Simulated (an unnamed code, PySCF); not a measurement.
Complex: HCl (SMILES Cl) (first 2 atoms) with H2S (SMILES S); geometry from B3LYP-D3(BJ)/def2-TZVP.
(charge 0, multiplicity 1):
```xyz
5

Cl     0.55359     0.18616    -0.62661
H      0.47257     0.34889     0.66054
S      0.28024     0.42925     3.03908
H     -0.85093    -0.29505     3.01625
H      1.05026    -0.66217     3.18243
```

Quantity: the interaction energy.

Monomers are frozen at their geometry in the pair; levels with a basis set take the counterpoise correction.

Frozen-core correlation. CBS(a, b) extrapolates the correlation energy as X⁻³ and adds the Hartree–Fock energy of set b.

Programs: unnamed code (Gaussian orbitals); PySCF for the dispersion terms. Values without a source in brackets are computed.

Costs are ratios of core time to PBE/def2-TZVPPD (roughly 4 s), for whole runs (searches for the state included, and forces where a run took them) on one shared machine, so rough; each difference counts from -3.50 kcal/mol (CCSD(T)/CBS(aug-cc-pV(T+d)Z, aug-cc-pV(Q+d)Z), a level with limits of its own).

A star marks coupled-cluster runs past 200 virtual orbitals, where the program's memory plan changes under this machine's limit, so their costs aren't comparable with smaller runs.

```tsv
level	basis functions	cost
BLYP/def2-TZVPPD	153	×0.9
PBE/def2-TZVPPD	153	×1
revPBE-D3(BJ)/def2-TZVPPD	153	×1
BHLYP-D3(BJ)/def2-TZVPPD	153	×1
CAM-B3LYP-D3(BJ)/def2-TZVPPD	153	×1
B2PLYP/def2-TZVPPD	153	×2
B97M-V/def2-TZVPPD	153	×2
wB97X-V/def2-TZVPPD	153	×3
wB97M-V/def2-TZVPPD	153	×3
CCSD(T)/aug-cc-pV(D+d)Z	91	×3
CCSD(T)/aug-cc-pV(T+d)Z	179	×20
CCSD(T)/aug-cc-pV(Q+d)Z	316	×2000*
```

Q: With a budget of 10 times the cost of PBE/def2-TZVPPD, which level comes closest?

A: wB97X-V/def2-TZVPPD, at 0.01 kcal/mol; next is wB97M-V/def2-TZVPPD at 0.12 kcal/mol.

Q: With a budget of 100 times the cost of PBE/def2-TZVPPD, which level comes closest?

A: wB97X-V/def2-TZVPPD, at 0.01 kcal/mol; next is wB97M-V/def2-TZVPPD at 0.12 kcal/mol.

Q: What does the step from CCSD(T)/aug-cc-pV(D+d)Z to CCSD(T)/aug-cc-pV(T+d)Z cost and buy?

A: 91 to 179 functions, cost ×6 (rough); the difference goes from 1.00 to 0.40 kcal/mol.

Each difference (kcal/mol): BLYP/def2-TZVPPD 0.84; PBE/def2-TZVPPD -0.68; revPBE-D3(BJ)/def2-TZVPPD -0.96; BHLYP-D3(BJ)/def2-TZVPPD -0.38; CAM-B3LYP-D3(BJ)/def2-TZVPPD -0.41; B2PLYP/def2-TZVPPD 0.47; B97M-V/def2-TZVPPD -0.32; wB97X-V/def2-TZVPPD 0.01; wB97M-V/def2-TZVPPD 0.12; CCSD(T)/aug-cc-pV(D+d)Z 1.00; CCSD(T)/aug-cc-pV(T+d)Z 0.40; CCSD(T)/aug-cc-pV(Q+d)Z 0.17.

The unnamed code is an electronic-structure program.
